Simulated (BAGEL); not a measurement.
**RI-MP2/aug-cc-pVDZ (density fitting with qzvpp-jkfit) run of Al2H6 ((H2Al-mu-H)2)**

What is the energy change on altering one bond length of Al2H6 ((H2Al-mu-H)2) at RI-MP2/aug-cc-pVDZ (density fitting with qzvpp-jkfit)? 

The calculation is run with BAGEL 1.2.2.

**1. Starting point**

Al2H6: 8 atoms, total charge 0, spin state singlet. The shape comes from GFN2-xTB, which is rough for such elements, and wasn't checked as a minimum.

Some angles: Al1–Al5–H4 45.3°, Al1–Al5–H6 149.7°, Al1–Al5–H7 87.6°, Al5–Al1–H8 45.3°, H2–Al1–Al5 150.1°, H3–Al1–Al5 87.5°, H4–Al5–H6 117.4°, H4–Al5–H7 106.0°, H6–Al5–H7 122.7°, H2–Al1–H3 122.4°.

**2. The energy at RI-MP2/aug-cc-pVDZ (density fitting with qzvpp-jkfit)**

File input.json:

```json
{ "bagel" : [

{
  "title" : "molecule",
  "basis" : "aug-cc-pvdz.json",
  "df_basis" : "qzvpp-jkfit",
  "angstrom" : true,
  "geometry" : [
    { "atom" : "Al", "xyz" : [      -0.352220,       0.504670,      -1.140050 ] },
    { "atom" : "H", "xyz" : [      -0.405500,       1.657990,      -2.182450 ] },
    { "atom" : "H", "xyz" : [      -1.047740,      -0.865200,      -1.376770 ] },
    { "atom" : "H", "xyz" : [      -0.714070,       0.919060,       0.615110 ] },
    { "atom" : "Al", "xyz" : [       0.405410,      -0.405650,       1.163050 ] },
    { "atom" : "H", "xyz" : [       1.156470,      -0.196140,       2.508820 ] },
    { "atom" : "H", "xyz" : [      -0.298360,      -1.740920,       0.792220 ] },
    { "atom" : "H", "xyz" : [       1.256010,       0.126190,      -0.379940 ] }
  ]
},

{ "title" : "hf" },

{ "title" : "mp2", "ncore" : 10 }

]}
```

The basis set aug-cc-pVDZ is read from a file made from the Basis Set Exchange's data (not shown).

The run is started by

```bash
$ BAGEL_NUM_THREADS=1 BAGEL input.json > input.out
```

What it wrote:

```text
* using 1 threads per process

  ===============================================================
  ===============================================================

  *** Geometry ***

  { "atom" : "Al", "xyz" : [     -0.665599,      0.953688,     -2.154382 ] },
  { "atom" : "H", "xyz" : [     -0.766284,      3.133147,     -4.124233 ] },
  { "atom" : "H", "xyz" : [     -1.979942,     -1.634991,     -2.601718 ] },
  { "atom" : "H", "xyz" : [     -1.349397,      1.736772,      1.162389 ] },
  { "atom" : "Al", "xyz" : [      0.766114,     -0.766567,      2.197846 ] },
  { "atom" : "H", "xyz" : [      2.185412,     -0.370651,      4.740983 ] },
  { "atom" : "H", "xyz" : [     -0.563819,     -3.289862,      1.497079 ] },
  { "atom" : "H", "xyz" : [      2.373515,      0.238465,     -0.717983 ] },

  Number of auxiliary basis functions:      364

  Since a DF basis is specified, we compute 2- and 3-index integrals:
    o Being stored without compression. Storage requirement is 0.034 GB

  Number of basis functions:      108
  Number of electrons      :       32

    * METHOD: MOLECULE                             0.12

  *** RHF ***

  === Nuclear Repulsion ===
    78.0245750757

      * DIIS with orbital gradients will be used.

  === RHF iteration (aug-cc-pvdz.json) ===
      0       -487.19341034          0.01245217           0.03
      1       -487.28048690          0.00281187           0.03
      2       -487.28487701          0.00077200           0.03
      3       -487.28528367          0.00005669           0.03
      4       -487.28528618          0.00000970           0.03
      5       -487.28528626          0.00000221           0.03
      6       -487.28528626          0.00000042           0.03
      7       -487.28528626          0.00000007           0.03
      8       -487.28528626          0.00000001           0.03
    * SCF iteration converged.

    * Permanent dipole moment:
           (   -0.197711,    -0.372180,    -0.086935) a.u.

    * METHOD: HF                                   0.39

  *** RHF ***

  === Nuclear Repulsion ===
    78.0245750757

      * DIIS with orbital gradients will be used.

  === RHF iteration (aug-cc-pvdz.json) ===
      0       -487.28528626          0.00000000           0.03
    * SCF iteration converged.

    * Permanent dipole moment:
           (   -0.197711,    -0.372180,    -0.086935) a.u.

  === DF-MP2 calculation ===

    * freezing 10 orbitals
    * 3-index integral transformation done
    * assembly done

      MP2 correlation energy:   -0.1745416163      0.01

      MP2 total energy:       -487.4598278759

    * METHOD: MP2                                  0.09

  ===============================================================
```

It took 0.8 s on 1 thread of AMD EPYC 9R45 (Zen 5), shared host; peak memory 0.11 GiB.

**3. The distorted shape at the same level**

File job.json:

```json
{ "bagel" : [

{
  "title" : "molecule",
  "basis" : "aug-cc-pvdz.json",
  "df_basis" : "qzvpp-jkfit",
  "angstrom" : true,
  "geometry" : [
    { "atom" : "Al", "xyz" : [    0.482404,    2.148514,   -0.855986 ] },
    { "atom" : "H", "xyz" : [    0.429124,    3.301834,   -1.898386 ] },
    { "atom" : "H", "xyz" : [   -1.047740,   -0.865200,   -1.376770 ] },
    { "atom" : "H", "xyz" : [    0.120554,    2.562904,    0.899174 ] },
    { "atom" : "Al", "xyz" : [    1.240034,    1.238194,    1.447114 ] },
    { "atom" : "H", "xyz" : [    1.991094,    1.447704,    2.792884 ] },
    { "atom" : "H", "xyz" : [    0.536264,   -0.097076,    1.076284 ] },
    { "atom" : "H", "xyz" : [    2.090634,    1.770034,   -0.095876 ] }
  ]
},
{ "title" : "hf" },
{ "title" : "mp2", "ncore" : 10 }

]}
```

The basis set aug-cc-pVDZ is read from a file made from the Basis Set Exchange's data (not shown).

The run is started by

```bash
$ BAGEL_NUM_THREADS=1 BAGEL job.json > job.out
```

What it wrote:

```text
* using 1 threads per process

  ===============================================================
  ===============================================================

  *** Geometry ***

  { "atom" : "Al", "xyz" : [      0.911611,      4.060103,     -1.617579 ] },
  { "atom" : "H", "xyz" : [      0.810927,      6.239562,     -3.587430 ] },
  { "atom" : "H", "xyz" : [     -1.979942,     -1.634991,     -2.601718 ] },
  { "atom" : "H", "xyz" : [      0.227814,      4.843187,      1.699193 ] },
  { "atom" : "Al", "xyz" : [      2.343325,      2.339848,      2.734649 ] },
  { "atom" : "H", "xyz" : [      3.762622,      2.735764,      5.277786 ] },
  { "atom" : "H", "xyz" : [      1.013392,     -0.183447,      2.033882 ] },
  { "atom" : "H", "xyz" : [      3.950726,      3.344879,     -0.181179 ] },

  Number of auxiliary basis functions:      364

  Since a DF basis is specified, we compute 2- and 3-index integrals:
    o Being stored without compression. Storage requirement is 0.034 GB

  Number of basis functions:      108
  Number of electrons      :       32

    * METHOD: MOLECULE                             0.12

  *** RHF ***

  === Nuclear Repulsion ===
    74.6419018729

      * DIIS with orbital gradients will be used.

  === RHF iteration (aug-cc-pvdz.json) ===
      0       -486.97890526          0.01348030           0.03
      1       -487.09846908          0.00527605           0.03
      2       -487.11560749          0.00138532           0.03
      3       -487.11770802          0.00027473           0.03
      4       -487.11779666          0.00007746           0.03
      5       -487.11780633          0.00001900           0.03
      6       -487.11780671          0.00000345           0.03
      7       -487.11780673          0.00000072           0.03
      8       -487.11780673          0.00000013           0.04
      9       -487.11780673          0.00000004           0.03
     10       -487.11780673          0.00000001           0.03
    * SCF iteration converged.

    * Permanent dipole moment:
           (   -1.202631,    -1.973301,    -0.754468) a.u.

    * METHOD: HF                                   0.45

  *** RHF ***

  === Nuclear Repulsion ===
    74.6419018729

      * DIIS with orbital gradients will be used.

  === RHF iteration (aug-cc-pvdz.json) ===
      0       -487.11780673          0.00000000           0.03
    * SCF iteration converged.

    * Permanent dipole moment:
           (   -1.202631,    -1.973302,    -0.754467) a.u.

  === DF-MP2 calculation ===

    * freezing 10 orbitals
    * 3-index integral transformation done
    * assembly done

      MP2 correlation energy:   -0.1904269528      0.01

      MP2 total energy:       -487.3082336798

    * METHOD: MP2                                  0.09

  ===============================================================
```

Wall time 0.86 s (1 thread of AMD EPYC 9R45 (Zen 5), shared host); peak memory 0.11 GiB.

**4. What came out**

Level: RI-MP2/aug-cc-pVDZ (density fitting with qzvpp-jkfit), 10 core orbitals frozen.

| quantity | value |
| --- | --- |
| first shape: total energy | -487.45983 Eh |
| first shape: correlation energy (10 core orbitals frozen) | -174.5 mEh |
| distorted shape: total energy | -487.30823 Eh |
| distorted shape: correlation energy (10 core orbitals frozen) | -190.4 mEh |
| energy change with the Al1–H3 bond stretched from 1.554 to 3.420 Å | 4.125 eV |

In words: One bond (distorted shape) is far stretched, which a spin-restricted single reference describes badly; perturbation theory on it can break down and give far too much correlation. With the Al1–H3 bond stretched from 1.554 to 3.420 Å the energy rises by 4.13 eV (95 kcal/mol). The first shape isn't relaxed at this level, so the change isn't measured from a minimum. A restricted reference can't describe the breaking bond well at this length.
